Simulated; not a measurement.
Consider the formal exchange of groups at a C–C bond: `C#CCOC=C` + `CCF` → `C#CCCF` + `C=COC`.

Isolated molecules relaxed with PBE0-D4/def2-TZVP; ΔE leaves out vibrations. CBS: MP2 limit from def2 TZ/QZ plus the TZ coupled-cluster correction, frozen cores. One conformer a species, not always the lowest.

| species | CCSD(T)/CBS(def2) energy (Eh) |
| --- | --- |
| `C#CCOC=C` | -268.93333 |
| `CCF` | -178.90141 |
| `C#CCCF` | -254.93558 |
| `C=COC` | -192.89987 |

(1) Work out ΔE.

(2) What do rigid-rotor, harmonic-oscillator terms from PBE0-D4/def2-TZVP frequencies (298.15 K, 1 bar) make of the CCSD(T)/CBS value? (Estimate.)

Largest T1 diagnostic among the species: 0.013.

Answers

(1) ΔE = (-254.93558) + (-192.89987) − (-268.93333) − (-178.90141) = -0.00071 Eh = -0.4 kcal/mol.

(2) Computed: ΔZPE = +0.3 kcal/mol, ΔH = -0.2 kcal/mol, ΔS = 0 J/(mol·K), ΔG = -0.2 kcal/mol.

Leaving LDA and LC-ωPBE aside and taking each functional with its dispersion term where it has one, the values, not all of them listed here, spread over 0.6 kcal/mol, from PBE-QIDH to B97M-V.

Wall times of runs on species here (8 to 12 atoms): PBE0-D4/def2-TZVP relaxation (4 runs), 9.5 to 31 s each; PBE0-D4/def2-TZVP vibrational analysis (4 runs), 30 s to 2.8 min each. They ran on 2 to 4 threads (processor not recorded). The program was a development build.
